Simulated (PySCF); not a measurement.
Dipole moment of organic and small non-metal molecules, at PBE and at B3LYP.

Values in D, from PySCF. Where two bases are given, the first is that of PBE. B3LYP is a level with its own limits.

| system | basis | PBE | B3LYP | PBE − B3LYP |
|---|---|---|---|---|
| sulfur hexafluoride singlet | def2-TZVP | 0.00 | 0.00 | 0.00 |
| fluoroethane singlet | def2-TZVP | 1.74 | 1.86 | -0.12 |
| ethanol singlet | def2-TZVP | 1.57 | 1.66 | -0.09 |
| carbon disulfide singlet | def2-TZVP | 0.00 | 0.00 | 0.00 |
| Nc1ccccc1 singlet | def2-TZVP | 1.83 | 1.72 | 0.11 |
| Cc1ccsc1-c1sccc1C singlet | def2-SVP | 0.01 | 0.01 | 0.00 |
| FCCl singlet | def2-TZVP | 1.71 | 1.81 | -0.10 |
| C=Cc1ccccc1CC singlet | def2-SVP | 0.38 | 0.35 | 0.04 |
| c1cc(-c2ccsc2)cs1 singlet | def2-TZVP | 0.08 | 0.09 | 0.00 |
| Brc1ccccc1 singlet | def2-TZVP | 1.75 | 1.83 | -0.08 |
| CSCCC(C)C singlet | def2-SVP | 1.40 | 1.37 | 0.02 |
| CC(C)/C=C\N singlet | def2-SVP | 1.59 | 1.54 | 0.06 |
| S/C=C\c1ccccc1 singlet | def2-SVP | 0.95 | 0.99 | -0.04 |

The mean difference from B3LYP is -0.02 D (median 0.00) and the mean absolute one 0.05 D (median 0.04); PBE lies above in 4 and below in 5 of 13 cases, and in the other 4 the difference rounds to 0.00 D. Carbon disulfide and sulfur hexafluoride have no dipole by symmetry, so their agreement says nothing about the functionals. The dipole of Cc1ccsc1-c1sccc1C nearly vanishes too (0.01 D) in the conformer that was run, so its agreement says little either. It is closest for carbon disulfide singlet (0.00), sulfur hexafluoride singlet (0.00), Cc1ccsc1-c1sccc1C singlet (0.00) and furthest off for fluoroethane singlet (-0.12), Nc1ccccc1 singlet (0.11), FCCl singlet (-0.10).
